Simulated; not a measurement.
Program: an electronic-structure code.

Input file:

```yaml
crystal:
  periodic: [false, false, false]
  atoms:
    - { symbol: Si, position_ang: [-0.842223, 0.532531, -0.215033] }
    - { symbol: S, position_ang: [0.421248, -0.078373, 1.423264] }
    - { symbol: S, position_ang: [1.419854, -1.655163, 0.458981] }
    - { symbol: H, position_ang: [-1.712927, -0.586986, -0.653874] }
    - { symbol: H, position_ang: [-0.018847, 1.004399, -1.358895] }
    - { symbol: H, position_ang: [-1.66584, 1.651004, 0.318153] }
    - { symbol: H, position_ang: [2.460035, -0.935412, -0.018196] }
magnetization:
  spin_polarized: true
  initial_magnetization: 1
basis:
  gaussian: { orbitals: def2-SVP }
hamiltonian:
  xc: cam_b3lyp
  dispersion: d4
neb:
  order_check: false
  images: 5
  f_tol: 0.03
  max_iterations: 3
  final_atoms:
    - { symbol: Si, position_ang: [-0.71268859, 0.62514015, -0.3736131] }
    - { symbol: S, position_ang: [1.34540629, 0.59269009, 0.27183924] }
    - { symbol: S, position_ang: [1.29455817, -1.21636203, 1.3389841] }
    - { symbol: H, position_ang: [-0.99949285, -0.54065319, -1.24963315] }
    - { symbol: H, position_ang: [-0.86680859, 1.89083485, -1.14004593] }
    - { symbol: H, position_ang: [-1.63102641, 0.61189637, 0.7925956] }
    - { symbol: H, position_ang: [1.63135198, -2.03154624, 0.31427324] }
  initial_path:
    images:
      - { positions_ang: [[-0.842223, 0.532531, -0.215033], [0.421248, -0.078373, 1.423264], [1.419854, -1.655163, 0.458981], [-1.712927, -0.586986, -0.653874], [-0.018847, 1.004399, -1.358895], [-1.66584, 1.651004, 0.318153], [2.460035, -0.935412, -0.018196]] }
      - { positions_ang: [[-0.86253213, 0.45231043, -0.22651761], [0.27658017, -0.4278246, 1.28630019], [1.55207219, -1.49481449, 0.34128566], [-1.9160149, -0.35535444, -0.54649561], [-0.12699502, 0.75013855, -1.45049429], [-1.31382183, 1.67362031, 0.31028023], [2.45201153, -0.66607576, 0.24004142]] }
      - { positions_ang: [[-0.88284126, 0.37208986, -0.23800221], [0.13191234, -0.77727619, 1.14933638], [1.68429038, -1.33446599, 0.22359033], [-2.1191028, -0.12372288, -0.43911723], [-0.23514305, 0.49587809, -1.54209357], [-0.96180367, 1.69623663, 0.30240746], [2.44398806, -0.39673952, 0.49827885]] }
      - { positions_ang: [[-0.90315039, 0.29186929, -0.24948682], [-0.01275549, -1.12672779, 1.01237257], [1.81650856, -1.17411748, 0.10589499], [-2.3221907, 0.10790868, -0.33173884], [-0.34329107, 0.24161764, -1.63369286], [-0.6097855, 1.71885294, 0.29453469], [2.43596458, -0.12740328, 0.75651627]] }
      - { positions_ang: [[-0.83966312, 0.40295958, -0.29086225], [0.4399651, -0.5535885, 0.76552813], [1.6425251, -1.188199, 0.51692469], [-1.88129141, -0.10827861, -0.63770361], [-0.51779691, 0.79135671, -1.46914388], [-0.95019914, 1.34986742, 0.46055499], [2.16776038, -0.7621176, 0.60910193]] }
      - { positions_ang: [[-0.77617586, 0.51404986, -0.33223767], [0.8926857, 0.0195508, 0.51868368], [1.46854164, -1.20228051, 0.9279544], [-1.44039213, -0.3244659, -0.94366838], [-0.69230275, 1.34109578, -1.30459491], [-1.29061278, 0.98088189, 0.6265753], [1.89955618, -1.39683192, 0.46168758]] }
      - { positions_ang: [[-0.71268859, 0.62514015, -0.3736131], [1.34540629, 0.59269009, 0.27183924], [1.29455817, -1.21636203, 1.3389841], [-0.99949285, -0.54065319, -1.24963315], [-0.86680859, 1.89083485, -1.14004593], [-1.63102641, 0.61189637, 0.7925956], [1.63135198, -2.03154624, 0.31427324]] }
```

Launched with:

```bash
$ dft run input.yaml --threads 1 --pin off --max-ram 2048MiB --backend cpu --events-out ev --progress --plain --runs-dir out
```

Task: What does the program answer?

Result: The input was rejected before any iteration.

```
Error: a molecule whose nuclei and cores have a total charge of 50 cannot have a net charge of 0 together with 1 unpaired electrons
```

Timing: the CAM-B3LYP-D4/def2-SVP path search behind this (7 atoms in its input) lasted 0.04 s of wall time on one thread of Arm Neoverse V2. The host was shared, and the program was a development build.
